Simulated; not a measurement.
# BPH3 (quartet): trial inputs and their diagnosis

2 inputs are run for BPH3 (quartet) as typed; the log has to tell whether the result can be used and what must change.

Program: an electronic-structure code, Gaussian basis. Level of theory: the settings change from run to run. These are calculated values, not measurements.

16 further runs of the same task are left out: 1 for a mislabelled method, 4 that didn't finish, 11 set aside as unsound or not needed.

### 1 The system

The geometry is a PBE0/def2-TZVP stationary point (not a proven minimum) of the parent state, kept for this charge and spin.

5 atoms, charge 0, spin multiplicity 4.

Atoms are counted from 1 here; the program's logs count them from 0.

Bond lengths: B1–P2 1.877 Å, B1–H3 1.197 Å, B1–H4 1.196 Å, P2–H5 1.425 Å. Angles: P2–B1–H3 119.6°, P2–B1–H4 120.8°, H3–B1–H4 119.3°, B1–P2–H5 96.1°.

### 2 Input 1

in.yaml

```yaml
crystal:
  periodic: [false, false, false]
  atoms:
    - {symbol: B, position_ang: [0.028762, 0.050179, 1.315346]}
    - {symbol: P, position_ang: [-0.026262, -0.062559, -0.557827]}
    - {symbol: H, position_ang: [-0.342109, 1.049875, 1.859223]}
    - {symbol: H, position_ang: [0.329247, -0.899526, 1.976629]}
    - {symbol: H, position_ang: [0.511406, 1.233857, -0.802151]}
basis:
  gaussian: {orbitals: cc-pVDZ}
magnetization: {spin_polarized: false, initial_magnetization: 3}
correlation: {active_space: {ras: {orbitals: [4, 3, 34], electrons: 11, max_holes: 2, max_particles: 2}, fixed_orbitals: true}}
scf: {lower_state_search: full}
symmetry: c1
output: {forces: true}
```

The run is started by

```sh
$ dft run in.yaml --threads 1 --pin off --events-out ev --progress --plain --max-ram 2393MiB
```

The log of the run:

```text
Error: YAML parse error: error: line 14 column 1: unknown field `symmetry`, expected one of crystal, accuracy, basis, kpoints, hamiltonian, magnetization, projection, total_charge, correlation, batch, efield, external_charges, scf, relax, neb, saddle, md, ramp, phonons, dielectric, real_time, elastic, magnetic_configurations, gw, evaluate, workflow, output, checkpoint, execution
  --> <input>:14:1
   |
12 | correlation: {active_space: {ras: {orbitals: [4, 3, 34], electron…
13 | scf: {lower_state_search: full}
14 | symmetry: c1
   | ^ unknown field `symmetry`, expected one of crystal, accuracy, basis, kpoints, hamiltonian, magnetization, projection, total_charge, correlation, batch, efield, external_charges, scf, relax, neb, saddle, md, ramp, phonons, dielectric, real_time, elastic, magnetic_configurations, gw, evaluate, workflow, output, checkpoint, execution
15 | output: {forces: true}
   |
```

It took 0.03 s on 1 thread of Intel Xeon Platinum 8488C, shared host.

What is wrong: The run was refused. The input holds a key that the program doesn't read here. Cure: remove it or spell it as the reference does.

### 3 Input 2

in.yaml

```yaml
crystal:
  periodic: [false, false, false]
  atoms:
    - {symbol: B, position_ang: [0.028762, 0.050179, 1.315346]}
    - {symbol: P, position_ang: [-0.026262, -0.062559, -0.557827]}
    - {symbol: H, position_ang: [-0.342109, 1.049875, 1.859223]}
    - {symbol: H, position_ang: [0.329247, -0.899526, 1.976629]}
    - {symbol: H, position_ang: [0.511406, 1.233857, -0.802151]}
basis:
  gaussian: {orbitals: cc-pVDZ, fitting: {mean_field: def2-universal-jkfit}, point_charges: [{charge: 0.50, position_ang: [5.155, -0.665, 0.834]}]}
magnetization: {spin_polarized: false, initial_magnetization: 3}
hamiltonian: {xc: r2scan}
correlation: {active_space: {window: {electrons: 5, orbitals: 5}}}
```

The command is unchanged.

The log of the run:

```text
Error: invalid value for `correlation.active_space`: it starts from restricted Hartree–Fock orbitals; set hamiltonian.xc: hf without magnetization.spin_polarized
```

It took 0.03 s on 1 thread of Intel Xeon Platinum 8488C, shared host.

What is wrong: The run was refused. An active space is asked on a functional's orbitals. Fix: start from Hartree-Fock.

### 4 Summary

| input | level | ended | cause | time |
| --- | --- | --- | --- | --- |
| 1 | CISD/cc-pVDZ | refused | the input holds a key that the program doesn't read here | 0.03 s |
| 2 | CASSCF(5,5)/cc-pVDZ | refused | an active space is asked on a functional's orbitals | 0.03 s |

2 refused.
